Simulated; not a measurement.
Results of PBEsol (plane waves, PAW) for anti-La2O3-type Mg₃Sb₂.

Numerical settings: plane-wave cutoff 520 eV, 12×12×6 k mesh (along the axes of the cell as run), Fermi–Dirac smearing 0.01 eV, scalar-relativistic PAW data made under PBE.

Cell (measured lattice):

```cif
data_Mg3Sb2
_chemical_formula_sum 'Mg3 Sb2'
_space_group_name_H-M_alt 'P 1'
_space_group_IT_number 1
_cell_length_a 4.56187
_cell_length_b 4.56187
_cell_length_c 7.22944
_cell_angle_alpha 90.000
_cell_angle_beta 90.000
_cell_angle_gamma 120.000
loop_
_space_group_symop_operation_xyz
  'x, y, z'
loop_
_atom_site_label
_atom_site_type_symbol
_atom_site_fract_x
_atom_site_fract_y
_atom_site_fract_z
_atom_site_occupancy
Mg1 Mg 0.00000 0.00000 0.00000 1
Mg2 Mg 0.33333 0.66667 0.63244 1
Mg3 Mg 0.66667 0.33333 0.36756 1
Sb1 Sb 0.33333 0.66667 0.22491 1
Sb2 Sb 0.66667 0.33333 0.77509 1
```

**Question.** Predict the band gap and smallest direct gap on the k points sampled.

**Answer.** 
- band gap = 0.12 eV
- smallest direct gap on the k points sampled = 1.06 eV

Note: cell and atoms aren't relaxed at this level (pressure -0.5 GPa).

Spin–orbit coupling is not included; it can close the smallest gap of 0.12 eV.

The computed numbers hold no vibrational or temperature effects.

It cost roughly 70 core-seconds of CPU time.
